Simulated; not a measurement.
Saddle point of C$_{2}$H$_{4}$OS, closed shell (C₂H₄OS ([CH3][C]([O])[SH]) → C₂H₄OS (CC(O)=S); bonds formed: H1–O5; bonds broken: H1–S2), PBE0-D4/def2-TZVP structure:

```json
{"atom": "H1", "x (Å)": "-1.1137", "y (Å)": "-1.3660", "z (Å)": "-1.1931"}
{"atom": "S2", "x (Å)": "0.5136", "y (Å)": "-1.4747", "z (Å)": "-1.2471"}
{"atom": "C3", "x (Å)": "-0.2233", "y (Å)": "-0.2983", "z (Å)": "-0.2688"}
{"atom": "C4", "x (Å)": "0.4409", "y (Å)": "0.6998", "z (Å)": "0.6038"}
{"atom": "O5", "x (Å)": "-1.4793", "y (Å)": "-0.3770", "z (Å)": "-0.3658"}
{"atom": "H6", "x (Å)": "-0.2960", "y (Å)": "1.3755", "z (Å)": "1.0338"}
{"atom": "H7", "x (Å)": "1.1833", "y (Å)": "1.2607", "z (Å)": "0.0339"}
{"atom": "H8", "x (Å)": "0.9744", "y (Å)": "0.1801", "z (Å)": "1.4032"}
```

Energies are electronic, without zero-point energy. Barriers and step energies count from the start structure reached by relaxing down the imaginary mode; all methods use the PBE0-D4 structures, on which another method's saddle can fall below an end. Computed with an electronic-structure code (basis: def2-TZVPP, with def2-QZVPP for the basis limit); correlated methods freeze the cores. B3LYP uses VWN-RPA correlation. Extrapolation: Hartree–Fock as exp(−7.88 √X), correlation as X^−2.97.

```json
{"method": "SPW92", "barrier (kJ/mol)": "89.9", "step energy (kJ/mol)": "1.7"}
{"method": "PBE-D4", "barrier (kJ/mol)": "109.5", "step energy (kJ/mol)": "13.0"}
{"method": "BLYP-D4", "barrier (kJ/mol)": "123.6", "step energy (kJ/mol)": "17.0"}
{"method": "r2SCAN-D4", "barrier (kJ/mol)": "121.5", "step energy (kJ/mol)": "12.2"}
{"method": "B97M-V", "barrier (kJ/mol)": "?", "step energy (kJ/mol)": "12.0"}
{"method": "PBE0-D4", "barrier (kJ/mol)": "124.3", "step energy (kJ/mol)": "9.5"}
{"method": "B3LYP-D4", "barrier (kJ/mol)": "134.0", "step energy (kJ/mol)": "13.2"}
{"method": "r2SCAN0-D4", "barrier (kJ/mol)": "131.3", "step energy (kJ/mol)": "8.6"}
{"method": "BHLYP-D4", "barrier (kJ/mol)": "?", "step energy (kJ/mol)": "10.5"}
{"method": "CAM-B3LYP-D4", "barrier (kJ/mol)": "136.4", "step energy (kJ/mol)": "11.5"}
{"method": "wB97X-V", "barrier (kJ/mol)": "137.0", "step energy (kJ/mol)": "13.6"}
{"method": "wB97M-V", "barrier (kJ/mol)": "132.0", "step energy (kJ/mol)": "8.4"}
{"method": "B2PLYP", "barrier (kJ/mol)": "131.1", "step energy (kJ/mol)": "10.8"}
{"method": "PBE-QIDH", "barrier (kJ/mol)": "?", "step energy (kJ/mol)": "6.8"}
{"method": "RPA on PBE", "barrier (kJ/mol)": "130.0", "step energy (kJ/mol)": "12.0"}
{"method": "HF", "barrier (kJ/mol)": "188.2", "step energy (kJ/mol)": "14.9"}
{"method": "MP2", "barrier (kJ/mol)": "124.1", "step energy (kJ/mol)": "6.6"}
{"method": "CCSD", "barrier (kJ/mol)": "145.3", "step energy (kJ/mol)": "10.6"}
{"method": "CCSD(T)", "barrier (kJ/mol)": "133.3", "step energy (kJ/mol)": "9.3"}
```

Problem. Fill in the withheld barriers. (An estimate is asked for; the value comes from the calculation.)

Solution. Computed: B97M-V 132.7; BHLYP-D4 152.4; PBE-QIDH 129.3 kJ/mol. Each is the energy of the saddle less that of the start structure, by the same method.

For comparison, the barrier by CCSD(T) at an estimated basis limit (MP2 extrapolated from triple and quadruple zeta, plus CCSD(T) − MP2 in triple zeta) is 130.4 kJ/mol.

The T1 diagnostic stays at or below 0.020.

Labels in which every atom is bracketed show which atoms are joined, not bond orders.

For scale, one of the runs: CCSD(T)/def2-TZVPP, 191 basis functions, launched by `dft run in.yaml --threads 2 --pin off --events-out ev --progress --plain --max-ram 4352MiB`. Time: 35 s of wall clock on 2 CPU threads of an Intel Xeon Platinum 8488C; the host was shared. Peak host memory: 2.1 GiB.
